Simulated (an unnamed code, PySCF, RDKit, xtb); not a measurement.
# Si2NH: from the formula to a structure, part 2 of 2

Given the formula Si2NH and nothing else, which arrangement of the atoms is the most stable in the gas at 298.15 K, and what are its properties?

xtb, the unnamed code and PySCF; isolated molecules. Earlier steps stand in the parts before.

**13. Frequencies after a tight-binding relaxation (GFN2-xTB)**

File start.xyz:

```xyz
4
c897a
N     -0.260172     0.895948    -0.866527
Si     0.326312    -0.545170    -1.284878
Si    -0.732530     2.414883    -0.186088
H     -1.685926     2.845092    -1.341534
```

Command:

```sh
$ xtb start.xyz --gfn 2 --ohess tight
```

Standard output, shortened:

```text
* xtb version 6.7.1
[...]
          :  # basis functions                  25          :
[...]
          :  # electrons                        14          :
[...]
          :  Hamiltonian                  GFN2-xTB          :
[...]
          :  net charge                          0          :
          :  unpaired electrons                  0          :
[...]
   *** convergence criteria satisfied after 14 iterations ***
[...]
   *** GEOMETRY OPTIMIZATION CONVERGED AFTER 9 ITERATIONS ***
[...]
   *** convergence criteria satisfied after 3 iterations ***
[...]
         ::                     SUMMARY                     ::
         :::::::::::::::::::::::::::::::::::::::::::::::::::::
         :: total energy              -6.819092798237 Eh    ::
         :: gradient norm              0.000080389288 Eh/a0 ::
         :: HOMO-LUMO gap              1.689382263481 eV    ::
         ::.................................................::
         :: SCC energy                -6.883259449234 Eh    ::
         :: -> isotropic ES            0.017972642679 Eh    ::
         :: -> anisotropic ES          0.008141836891 Eh    ::
         :: -> anisotropic XC         -0.015079436187 Eh    ::
         :: -> dispersion             -0.002989988374 Eh    ::
         :: repulsion energy           0.064166650997 Eh    ::
         :: add. restraining           0.000000000000 Eh    ::
         :: total charge               0.000000000000 e     ::
         :::::::::::::::::::::::::::::::::::::::::::::::::::::
[...]
         7        2.0000           -0.2700299              -7.3479 (HOMO)
         8                         -0.2079463              -5.6585 (LUMO)
[...]
     #   Z          covCN         q      C6AA      α(0)
     1   7 N        1.643    -0.426    31.779     8.313
     2  14 Si       0.845     0.307   228.732    32.866
     3  14 Si       1.749     0.283   190.031    29.299
     4   1 H        0.905    -0.164     8.469     4.553
[...]
molecular dipole:
                 x           y           z       tot (Debye)
 q only:        0.539      -0.635       0.278
   full:        0.338      -0.897      -0.305       2.558
molecular quadrupole (traceless):
[...]
          | TOTAL ENERGY               -6.819092798237 Eh   |
          | TOTAL ENTHALPY             -6.802578662853 Eh   |
          | TOTAL FREE ENERGY          -6.834975538537 Eh   |
          | GRADIENT NORM               0.000080391394 Eh/α |
[...]
```

**14. Electronic excitations (TD-CAM-B3LYP/def2-SVPD)**

An in-house driver calls PySCF's response routines at TD-CAM-B3LYP/def2-SVPD; it has no typed input.

Standard output:

```text
coarse grid: 4936 points
cycle   1  E = -633.8802485366  dE = -5.520e-03  |g| = 6.032e-01  |ddm| = 2.461e+00
cycle   2  E = -633.5644321097  dE =  3.158e-01  |g| = 1.247e+00  |ddm| = 1.504e+00
cycle   3  E = -633.9745297363  dE = -4.101e-01  |g| = 4.401e-02  |ddm| = 9.901e-01
cycle   4  E = -633.9752486220  dE = -7.189e-04  |g| = 1.817e-02  |ddm| = 1.078e-01
cycle   5  E = -633.9753682980  dE = -1.197e-04  |g| = 3.433e-03  |ddm| = 3.971e-02
cycle   6  E = -633.9753735714  dE = -5.273e-06  |g| = 6.364e-04  |ddm| = 6.934e-03
final grid: 40216 points
cycle   7  E = -634.0547881843  dE = -2.518e-06  |g| = 1.370e-03  |ddm| = 1.128e-02
cycle   8  E = -634.0547874485  dE =  7.358e-07  |g| = 2.289e-03  |ddm| = 2.898e-03
cycle   9  E = -634.0547886655  dE = -1.217e-06  |g| = 2.241e-04  |ddm| = 1.716e-03
cycle  10  E = -634.0547886873  dE = -2.177e-08  |g| = 6.539e-05  |ddm| = 3.545e-04
cycle  11  E = -634.0547886932  dE = -5.882e-09  |g| = 1.811e-05  |ddm| = 2.097e-04
cycle  12  E = -634.0547886938  dE = -6.788e-10  |g| = 5.669e-06  |ddm| = 7.640e-05
converged SCF energy = -634.0547886938

Static polarisability (au): isotropic 72.716, principal 53.372 58.052 106.723

Singlet excitations
state   eV       nm        f      main configurations
  1   2.2433    552.7   0.00819   H->L 0.95
  2   3.9084    317.2   0.09098   H->L+1 0.85, H-2->L 0.12
  3   3.9627    312.9   0.01217   H->L+2 0.80, H-1->L 0.09
  4   4.6826    264.8   0.02788   H-1->L 0.84, H->L+2 0.10
  5   5.3076    233.6   0.13137   H-2->L 0.51, H-1->L+1 0.26, H->L+3 0.10
  6   5.3574    231.4   0.00004   H-2->L+1 0.98
  7   5.4447    227.7   0.07043   H->L+3 0.78, H-1->L+1 0.10
  8   5.6000    221.4   0.03963   H-3->L 0.86

Triplet excitations (Tamm-Dancoff, eV): 1.3781 2.9028 3.3916
```

The roots found:

```csv
excited state,energy (eV),strength
1,2.243,0.0082
2,3.908,0.0910
3,3.963,0.0122
4,4.683,0.0279
5,5.308,0.1314
6,5.357,0.0000
7,5.445,0.0704
8,5.600,0.0396
```

**15. NMR shieldings (GIAO PBE0/pcSseg-1)**

An in-house driver calls PySCF's response routines at GIAO PBE0/pcSseg-1; it has no typed input.

Standard output:

```text
coarse grid: 4936 points
cycle   1  E = -633.8362330825  dE =  8.565e-02  |g| = 6.277e-01  |ddm| = 2.073e+00
cycle   2  E = -632.9876293942  dE =  8.486e-01  |g| = 1.772e+00  |ddm| = 1.626e+00
cycle   3  E = -633.9337222996  dE = -9.461e-01  |g| = 9.929e-02  |ddm| = 1.331e+00
cycle   4  E = -633.9364741867  dE = -2.752e-03  |g| = 5.806e-02  |ddm| = 2.312e-01
cycle   5  E = -633.9376331410  dE = -1.159e-03  |g| = 1.011e-02  |ddm| = 8.838e-02
cycle   6  E = -633.9376615813  dE = -2.844e-05  |g| = 2.360e-03  |ddm| = 1.313e-02
cycle   7  E = -633.9376634313  dE = -1.850e-06  |g| = 6.163e-04  |ddm| = 3.481e-03
final grid: 40216 points
cycle   8  E = -633.9522384842  dE = -2.941e-06  |g| = 3.301e-03  |ddm| = 7.193e-03
cycle   9  E = -633.9522277251  dE =  1.076e-05  |g| = 7.381e-03  |ddm| = 5.892e-03
cycle  10  E = -633.9522405475  dE = -1.282e-05  |g| = 7.172e-04  |ddm| = 4.833e-03
cycle  11  E = -633.9522406689  dE = -1.214e-07  |g| = 1.526e-04  |ddm| = 8.904e-04
cycle  12  E = -633.9522406774  dE = -8.526e-09  |g| = 1.848e-05  |ddm| = 2.359e-04
cycle  13  E = -633.9522406775  dE = -7.788e-11  |g| = 4.236e-06  |ddm| = 2.245e-05
converged SCF energy = -633.9522406775

GIAO shielding tensors (ppm)
atom      isotropic    diamagn.    paramagn.     s11        s22        s33       span
  0 N     -103.782     325.813    -429.596   -332.359   -262.011    283.024    615.383
  1 Si      77.282     880.015    -802.733    -50.299     63.837    218.306    268.604
  2 Si    -172.082     876.159   -1048.241  -1149.610    313.310    320.053   1469.664
  3 H       20.841      27.222      -6.381     14.692     20.855     26.975     12.283
```

Isotropic shieldings (absolute, not shifts):

```csv
atoms,shielding (ppm)
N1,-103.8
Si2,77.3
Si3,-172.1
H4,20.84
```

**16. The cation at the same geometry (PBE0/def2-TZVPD)**

File input.yaml:

```yaml
crystal:
  periodic: [false, false, false]
  atoms:
    - symbol: "N"
      position_ang: [-0.260172, 0.895948, -0.866527]
    - symbol: Si
      position_ang: [0.326312, -0.545170, -1.284878]
    - symbol: Si
      position_ang: [-0.732530, 2.414883, -0.186088]
    - symbol: H
      position_ang: [-1.685926, 2.845092, -1.341534]
basis:
  gaussian:
    orbitals: def2-TZVPD
total_charge: 1
magnetization:
  spin_polarized: true
  initial_magnetization: 1
hamiltonian:
  xc: {name: PBE0}
```

Command:

```sh
$ dft run input.yaml --threads 1 --pin off --max-ram 2610MiB --events-out events.jsonl --progress --plain --runs-dir runs
```

Standard output:

```text
Warning: RAYON_NUM_THREADS=1 ignored (pool sized by the plan → 1); use --threads N
[... 2 set-up lines as earlier in the session ...]
  parameter a = 0.25
  parameter kappa = 0.804
  parameter beta = 0.06672455060314922
  exchange = (1 - a)*pbe_x(kappa = kappa, mu = beta*pi^2/3) + a*exact_x
  correlation = pbe_c(beta = beta)
822 factors; their error is unknown
mean field evaluation 1: about -17219.3109 eV, gradient 7.8e1 eV
mean field evaluation 2: about -17103.0945 eV, gradient 1.2e2 eV
mean field evaluation 4: about -17243.9061 eV, gradient 1.1e1 eV
mean field evaluation 8: about -17244.5287 eV, gradient 2.0e-1 eV
mean field evaluation 16: about -17244.5461 eV, gradient 6.0e-4 eV
mean field -17244.54612304 eV, -633.7253812487 hartree, gradient 5.6e-5 eV, S^2 0.758826; 0 other end points of the search recorded, 0 dependent functions left out
reference -17244.54614936 eV, -633.7253822156 hartree; 18, 17 occupied and 114, 115 virtual orbitals, 822 factors
Total energy: -17244.54614936 eV, -633.7253822156 hartree
```

It took 16 s on 1 thread of AMD EPYC (Zen 3), shared host.

Difference from the parent: 7.99 eV.

**17. The anion at the same geometry (PBE0/def2-TZVPD)**

File input.yaml:

```yaml
crystal:
  periodic: [false, false, false]
  atoms:
    - {symbol: "N", position_ang: [-0.260172, 0.895948, -0.866527]}
    - {symbol: Si, position_ang: [0.326312, -0.545170, -1.284878]}
    - {symbol: Si, position_ang: [-0.732530, 2.414883, -0.186088]}
    - {symbol: H, position_ang: [-1.685926, 2.845092, -1.341534]}
basis:
  gaussian:
    orbitals: def2-TZVPD
hamiltonian:
  xc: pbe0
total_charge: -1
scf:
  lower_state_search: "off"
magnetization:
  spin_polarized: true
  initial_magnetization: 1
```

Command:

```sh
$ dft run input.yaml --threads 1 --pin off --max-ram 2610MiB --events-out events.jsonl --progress --plain --runs-dir runs
```

Standard output, shortened:

```text
Warning: RAYON_NUM_THREADS=1 ignored (pool sized by the plan → 1); use --threads N
[... 2 set-up lines as earlier in the session ...]
[...]
822 factors; their error is unknown
[...]
mean field -17253.63314130 eV, -634.0593230101 hartree, gradient 8.8e-6 eV, S^2 0.780208; 0 other end points of the search recorded, 0 dependent functions left out
reference -17253.63316946 eV, -634.0593240449 hartree; 19, 18 occupied and 113, 114 virtual orbitals, 822 factors
Total energy: -17253.63316946 eV, -634.0593240449 hartree
Checks for a lower state left out: stability, starts, cluster_reference, orbital_swaps, neighbouring_geometries, increment
```

It took 11 s on 1 thread of AMD EPYC (Zen 3), shared host.

Parent less the species with the added electron: 1.10 eV.

**18. The triplet at the same geometry (PBE0/def2-TZVPD)**

File input.yaml:

```yaml
crystal:
  periodic: [false, false, false]
  atoms:
    - symbol: "N"
      position_ang: [-0.260172, 0.895948, -0.866527]
    - symbol: Si
      position_ang: [0.326312, -0.545170, -1.284878]
    - symbol: Si
      position_ang: [-0.732530, 2.414883, -0.186088]
    - symbol: H
      position_ang: [-1.685926, 2.845092, -1.341534]
basis:
  gaussian: {orbitals: def2-TZVPD}
magnetization: {spin_polarized: true, initial_magnetization: 2}
hamiltonian: {xc: {name: PBE0}}
```

Command:

```sh
$ dft run input.yaml --threads 1 --pin off --max-ram 2610MiB --events-out events.jsonl --progress --plain --runs-dir runs
```

Standard output, shortened:

```text
Warning: RAYON_NUM_THREADS=1 ignored (pool sized by the plan → 1); use --threads N
[... 7 set-up lines as earlier in the session ...]
822 factors; their error is unknown
mean field evaluation 1: about -17239.9529 eV, gradient 5.1e1 eV
mean field evaluation 2: about -17161.7626 eV, gradient 1.1e2 eV
mean field evaluation 4: about -17250.1141 eV, gradient 1.2e1 eV
mean field evaluation 8: about -17251.2423 eV, gradient 1.9e-1 eV
mean field evaluation 16: about -17251.2602 eV, gradient 5.7e-4 eV
mean field -17251.26019068 eV, -633.9721186833 hartree, gradient 4.8e-5 eV, S^2 2.022845; 0 other end points of the search recorded, 0 dependent functions left out
reference -17251.26021803 eV, -633.9721196886 hartree; 19, 17 occupied and 113, 115 virtual orbitals, 822 factors
Total energy: -17251.26021803 eV, -633.9721196886 hartree
```

It took 16 s on 1 thread of AMD EPYC (Zen 3), shared host.

It lies 1.28 eV above the singlet.

**19. Stability of the closed-shell solution (PBE0/def2-SVP)**

File job.py:

```python
# HNSi2
from pyscf import gto, dft

system = gto.Mole()
system.atom = '''
N     -0.260172     0.895948    -0.866527
Si     0.326312    -0.545170    -1.284878
Si    -0.732530     2.414883    -0.186088
H     -1.685926     2.845092    -1.341534
'''
system.verbose = 3
system.basis = 'def2-svp'
system.charge = 0
system.spin = 0
system.max_memory = 1860
system.build()

mf = dft.RKS(system, xc='pbe0')
mf = mf.density_fit(auxbasis='def2-universal-jkfit')
mf.grids.level = 3
mf.max_cycle = 100
mf.kernel()
if not mf.converged:
    mf = mf.newton().run(mf.mo_coeff, mf.mo_occ)

energy = mf.e_tot
print('E(%s) = %.9f' % ('PBE0', energy))
mo_i, mo_e, stable_i, stable_e = mf.stability(internal=True, external=True, return_status=True)
print('stable: internal', stable_i, 'external', stable_e)
```

Command:

```sh
$ OMP_NUM_THREADS=1 python job.py
```

Standard output:

```text
converged SCF energy = -633.751898854631
E(PBE0) = -633.751898855
<class 'pyscf.df.df_jk.DFRKS'> wavefunction is stable in the internal stability analysis
<class 'pyscf.df.df_jk.DFRKS'> wavefunction is stable in the real -> complex stability analysis
<class 'pyscf.df.df_jk.DFRKS'> wavefunction is stable in the RHF/RKS -> UHF/UKS stability analysis
stable: internal True external True
```

**20. Outcome**

What follows sums up all 2 parts.

| quantity | value |
| --- | --- |
| lowest structure found | [Si][N][SiH] ‡, singlet, Cs |
| next finalist | [NH]1[Si][Si]1 ‡, singlet, 1.7 kcal/mol higher in G |
| share at equilibrium, among the finalists | 95.0 % |
| funnel | 14 starts, 6 minima at GFN2-xTB, 9 screening runs, 3 relaxed, 3 ranked |
| harmonic wavenumbers, lowest and highest (PBE-D3(BJ)/def2-SVP) | 154 and 1895 cm⁻¹ |
| rotational constants, same geometry | 7.041, 0.1055, 0.104 cm⁻¹ |
| dipole moment (PBE0/def2-TZVPD) | 2.14 D |
| HOMO energy (PBE0/def2-TZVPD) | -6.03 eV |
| LUMO energy (PBE0/def2-TZVPD) | -2.73 eV |
| HOMO–LUMO gap (PBE0/def2-TZVPD) | 3.30 eV |
| lowest excitation (TD-CAM-B3LYP/def2-SVPD) | 2.24 eV (f = 0.008) |
| strongest of the states computed, same level | 5.31 eV (f = 0.131) |
| lowest triplet excitation, same level, Tamm-Dancoff | 1.38 eV |
| vertical ionisation energy | 7.99 eV |
| vertical electron affinity | 1.10 eV |
| vertical triplet less singlet | +1.28 eV |

`[Si][N][SiH]` ‡ comes out lowest. Its margin of 1.7 kcal/mol is inside the likely error of CCSD(T)/def2-TZVPP with harmonic terms (about 2 kcal/mol), so the order of the first two is not settled. The thermal terms turn the order: in electronic energy alone `[NH]1[Si][Si]1` ‡ is lowest. GFN2-xTB and HF/def2-TZVPP already put its bonding pattern lowest among the structures in one piece; HF/STO-3G, r2SCAN-D4/def2-SVP, PBE-D3(BJ)/def2-SVP and MP2/def2-TZVPP favour the singlet [NH]1[Si][Si]1 ‡. A large T1 diagnostic among the finalists warns that one reference determinant may not suffice. It concerns: the winner; the finalist [NH]1[Si][Si]1 ‡ (singlet); the finalist [N]1[Si][SiH]1 ‡ (singlet). The search is not exhaustive (a finite list of starts, one conformer a finalist), so a lower isomer can't be ruled out. The lowest isomer need not be the one that is made and kept in a bottle, which depends on barriers.

‡ marks the bonded skeleton alone, with all bonds drawn single: no Lewis structure was assigned that passes a check against the bond lengths.
